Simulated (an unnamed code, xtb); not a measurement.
C4H2−: where a starting geometry ends

The starting geometry of this gas-phase doublet has its atoms placed at random.

```xyz
6

C    -1.7782   -0.5746    0.2541
C    -0.5443    0.0861    1.6119
C     0.8643   -0.2185   -0.5055
C     0.5247   -1.0113    1.5439
H     1.3505   -0.9428    0.7346
H     0.7517    0.8517    1.3371
```

Problem. Guess where an optimisation with r2SCAN-D4/def2-SVPD ends from this start.

Solution. It ends as a structure given below by its coordinates. Contacts that close: C1–C2 (1.95 → 1.47 Å), C1–C3 (2.77 → 1.48 Å), C2–H6 (1.53 → 1.10 Å), C3–C4 (2.22 → 1.46 Å).

The energy falls by 10.30 eV over 23 steps:

```csv
step,E − E(last) (eV)
1,10.298
3,6.568
6,3.125
8,1.838
11,0.888
13,0.768
16,0.072
18,0.008
21,0.000
23,0.000
```

Final geometry (Å):

```yaml
atoms:
  - { symbol: C, position_ang: [-0.9604, -0.5983, 0.5338] }
  - { symbol: C, position_ang: [-0.0505, 0.2513, 1.3080] }
  - { symbol: C, position_ang: [0.1407, -0.2425, -0.3961] }
  - { symbol: C, position_ang: [0.7899, -0.7866, 0.7988] }
  - { symbol: H, position_ang: [1.1601, -1.7433, 1.1807] }
  - { symbol: H, position_ang: [0.0890, 1.3100, 1.5508] }
```

From the same start GFN2-xTB ends elsewhere, differing in C1–C3 (1.89 against 1.48 Å here), C1–C4 (1.48 against 1.78 Å here), C2–C3 (1.48 against 1.78 Å here).

From so rough a start the end depends on the optimiser's path, so another program may land elsewhere. No frequencies were run, so the end isn't proven a minimum. Open shells are spin-unrestricted. Run with the unnamed code, 2.1 min on 2 threads of Arm Neoverse V2 (shared host).
